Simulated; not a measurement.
System: rock-salt CaTe. Method: PBE (plane waves, PAW).

A relaxed, unreconstructed slab of the (110) face has 16 atoms, two equal faces of 28.903 Å² each and an energy of -70398.8768 eV. A bulk cell of 4 atoms with the same orientation and in-plane k mesh has -17600.2604 eV. Energies are extrapolated to zero smearing.

Run with plane-wave cutoff 500 eV, 4×6×1 k mesh (along the axes of the cell as run), gaussian smearing 0.02 eV, scalar-relativistic PAW data made under PBE.

Worked out: γ = (E_slab − N E_bulk per atom)/2A = [-70398.8768 − 16 × (-17600.2604/4)]/(2 × 28.903) = 0.0374 eV/Å². With 16.022 J/m² per eV/Å² this is 0.60 J/m², or 1.08 eV per surface cell and face.
